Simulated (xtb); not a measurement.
**GFN2-xTB run of C4H7OP (SMILES C=C[PH](=O)C=C)**

What is the vertical singlet–triplet gap of C4H7OP at GFN2-xTB? 

Program for the calculation: xtb 6.7.1.

5 further runs of the same task are left out: 5 set aside as unsound or not needed.

## 1. The system as given

C4H7OP: 13 atoms, total charge 0, spin state singlet. As SMILES, `C=C[PH](=O)C=C`. The shape is that of a GFN2-xTB optimisation. This is one conformer, not always the lowest.

Bond lengths: C1–C2 1.321 Å, C2–P3 1.812 Å, P3–O4 1.463 Å, P3–C5 1.810 Å, C5–C6 1.322 Å, C1–H7 1.079 Å, C1–H8 1.078 Å, C2–H9 1.084 Å, P3–H10 1.397 Å, C5–H11 1.080 Å, C6–H12 1.078 Å, C6–H13 1.079 Å. Some angles: C1–C2–P3 123.7°, C2–P3–O4 114.3°, C2–P3–C5 105.7°, O4–P3–C5 114.8°, P3–C5–C6 118.6°, C1–C2–H9 122.6°, P3–C2–H9 113.7°, C2–C1–H7 121.4°, C2–C1–H8 122.2°, C2–P3–H10 103.0°.

## 2. Energy and gradient at GFN2-xTB

Input file .CHRG:

```
0
```

Input file .UHF:

```
0
```

Input file in.coord:

```
$coord angs
     0.4437600    -2.2163000     0.7608100  C
     0.8310400    -0.9600900     0.8920700  C
     0.7746200     0.2554500    -0.4509000  P
     1.7505800     1.3376000    -0.3232700  O
    -0.9497900     0.7946900    -0.5528300  C
    -1.2162200     2.0855900    -0.4532400  C
     0.0647800    -2.5920600    -0.1767500  H
     0.4892900    -2.9204700     1.5762500  H
     1.2227200    -0.5635400     1.8216900  H
     0.9207400    -0.5339400    -1.5940500  H
    -1.7114800     0.0388200    -0.6744800  H
    -2.2153600     2.4887700    -0.4970700  H
    -0.4046900     2.7854800    -0.3282100  H
$end
```

Command:

```
$ xtb --gfn 2 --grad --json -- in.coord > out.txt 2> xtb.err
```

What it wrote:

```text
* xtb version 6.7.1
[...]
          :  # basis functions                  37          :
[...]
          :  # electrons                        34          :
[...]
          :  Hamiltonian                  GFN2-xTB          :
[...]
          :  net charge                          0          :
          :  unpaired electrons                  0          :
[...]
   *** convergence criteria satisfied after 13 iterations ***
[...]
         ::                     SUMMARY                     ::
         :::::::::::::::::::::::::::::::::::::::::::::::::::::
         :: total energy             -18.686035456490 Eh    ::
         :: gradient norm              0.000869343020 Eh/a0 ::
         :: HOMO-LUMO gap              4.115161698020 eV    ::
         ::.................................................::
         :: SCC energy               -18.963133658569 Eh    ::
         :: -> isotropic ES            0.028845146268 Eh    ::
         :: -> anisotropic ES          0.002726548020 Eh    ::
         :: -> anisotropic XC          0.013248550592 Eh    ::
         :: -> dispersion             -0.008880856855 Eh    ::
         :: repulsion energy           0.277098202079 Eh    ::
         :: add. restraining           0.000000000000 Eh    ::
         :: total charge               0.000000000000 e     ::
         :::::::::::::::::::::::::::::::::::::::::::::::::::::
[...]
        17        2.0000           -0.4175310             -11.3616 (HOMO)
        18                         -0.2663016              -7.2464 (LUMO)
[...]
     #   Z          covCN         q      C6AA      α(0)
     1   6 C        2.920    -0.068    29.685     8.935
     2   6 C        2.832    -0.022    28.552     8.756
     3  15 P        3.869     0.070   157.135    22.518
     4   8 O        0.808    -0.328    20.323     6.043
     5   6 C        2.833    -0.029    28.708     8.780
     6   6 C        2.975    -0.059    29.472     8.905
     7   1 H        0.926     0.061     2.184     2.311
     8   1 H        0.926     0.058     2.223     2.332
     9   1 H        0.926     0.069     2.093     2.262
    10   1 H        0.977     0.051     2.301     2.371
    11   1 H        0.926     0.057     2.238     2.340
    12   1 H        0.926     0.056     2.245     2.343
    13   1 H        0.926     0.084     1.938     2.177
[...]
     #   Z sym  total        # sym  WBO       # sym  WBO       # sym  WBO
 ---------------------------------------------------------------------------
     1   6 C    3.988 --     2 C    1.953     8 H    0.971     7 H    0.970
     2   6 C    3.990 --     1 C    1.953     3 P    0.976     9 H    0.940
     3  15 P    5.194 --     4 O    2.140     5 C    0.980     2 C    0.976
                            10 H    0.875
     4   8 O    2.314 --     3 P    2.140
     5   6 C    3.991 --     6 C    1.934     3 P    0.980    11 H    0.950
     6   6 C    3.983 --     5 C    1.934    12 H    0.972    13 H    0.961
     7   1 H    0.996 --     1 C    0.970
     8   1 H    0.996 --     1 C    0.971
     9   1 H    0.995 --     2 C    0.940
    10   1 H    0.997 --     3 P    0.875
    11   1 H    0.997 --     5 C    0.950
    12   1 H    0.996 --     6 C    0.972
[...]
molecular dipole:
                 x           y           z       tot (Debye)
 q only:       -1.060      -0.785       0.147
   full:       -1.264      -1.033       0.136       4.164
molecular quadrupole (traceless):
[...]
          | TOTAL ENERGY              -18.686035456490 Eh   |
          | GRADIENT NORM               0.000869343020 Eh/α |
          | HOMO-LUMO GAP               4.115161698020 eV   |
           -------------------------------------------------
[...]
```

Standard error:

```text
normal termination of xtb
```

Wall time 0.038 s (1 thread of Intel Xeon 6975P-C (Granite Rapids), shared host).

## 3. The triplet

.CHRG is that of step 2.

Input file .UHF:

```
2
```

Input file coord:

```
$coord angs
     0.4437600    -2.2163000     0.7608100  C
     0.8310400    -0.9600900     0.8920700  C
     0.7746200     0.2554500    -0.4509000  P
     1.7505800     1.3376000    -0.3232700  O
    -0.9497900     0.7946900    -0.5528300  C
    -1.2162200     2.0855900    -0.4532400  C
     0.0647800    -2.5920600    -0.1767500  H
     0.4892900    -2.9204700     1.5762500  H
     1.2227200    -0.5635400     1.8216900  H
     0.9207400    -0.5339400    -1.5940500  H
    -1.7114800     0.0388200    -0.6744800  H
    -2.2153600     2.4887700    -0.4970700  H
    -0.4046900     2.7854800    -0.3282100  H
$end
```

Command:

```
$ xtb coord --json --grad --parallel 1 | tee coord.out
```

What it wrote, cut to the lines that bear on the results:

```text
* xtb version 6.7.1
[...]
          :  # basis functions                  37          :
[...]
          :  # electrons                        34          :
[...]
          :  Hamiltonian                  GFN2-xTB          :
[...]
          :  net charge                          0          :
          :  unpaired electrons                  2          :
[...]
   *** convergence criteria satisfied after 16 iterations ***
[...]
         ::                     SUMMARY                     ::
         :::::::::::::::::::::::::::::::::::::::::::::::::::::
         :: total energy             -18.526742414057 Eh    ::
         :: gradient norm              0.114444262580 Eh/a0 ::
         :: HOMO-LUMO gap              0.649878038174 eV    ::
         ::.................................................::
         :: SCC energy               -18.803840616136 Eh    ::
         :: -> isotropic ES            0.023875109032 Eh    ::
         :: -> anisotropic ES          0.002315209525 Eh    ::
         :: -> anisotropic XC          0.010892748529 Eh    ::
         :: -> dispersion             -0.008835218624 Eh    ::
         :: repulsion energy           0.277098202079 Eh    ::
         :: add. restraining           0.000000000000 Eh    ::
         :: total charge              -0.000000000000 e     ::
         :::::::::::::::::::::::::::::::::::::::::::::::::::::
[...]
        18        1.0000           -0.2573268              -7.0022 (HOMO)
        19        0.0000           -0.2334443              -6.3523 (LUMO)
[...]
molecular dipole:
                 x           y           z       tot (Debye)
 q only:       -0.938      -0.645       0.135
   full:       -1.104      -0.843       0.132       3.547
molecular quadrupole (traceless):
[...]
          | TOTAL ENERGY              -18.526742414057 Eh   |
          | GRADIENT NORM               0.114444262580 Eh/α |
          | HOMO-LUMO GAP               0.649878038174 eV   |
           -------------------------------------------------
[...]
```

Standard error:

```text
normal termination of xtb
```

It took 0.055 s on 1 thread of Intel Xeon 6975P-C (Granite Rapids), shared host.

## 4. Results

Level: GFN2-xTB.

| quantity | value |
| --- | --- |
| singlet: total energy | -18.68604 Eh |
| singlet: dipole moment | 4.16 D |
| singlet: HOMO energy | -11.36 eV |
| singlet: LUMO energy | -7.25 eV |
| singlet: HOMO–LUMO gap | 4.12 eV |
| singlet: dispersion energy | -23.32 kJ/mol |
| singlet: largest force on an atom | 0.021 eV/Å |
| singlet: mean polarisability (D4 model) | 80.1 bohr³ |
| triplet: total energy | -18.52674 Eh |
| triplet: dipole moment | 3.55 D |
| triplet: HOMO energy (partly filled) | -7.00 eV |
| triplet: LUMO energy | -6.35 eV |
| triplet: dispersion energy | -23.20 kJ/mol |
| triplet: largest force on an atom | 3.258 eV/Å |
| triplet: mean polarisability (D4 model) | 80.0 bohr³ |
| vertical energy of the triplet above the singlet | 4.335 eV |

In words: The method runs without spin polarisation, so open shells lack the exchange term that lowers high spin: such gaps come out too high and can have the wrong sign. At this shape the triplet lies 4.33 eV (418 kJ/mol) above the singlet. Mulliken charges (singlet) run from -0.33 on O4 to +0.08 on H13.
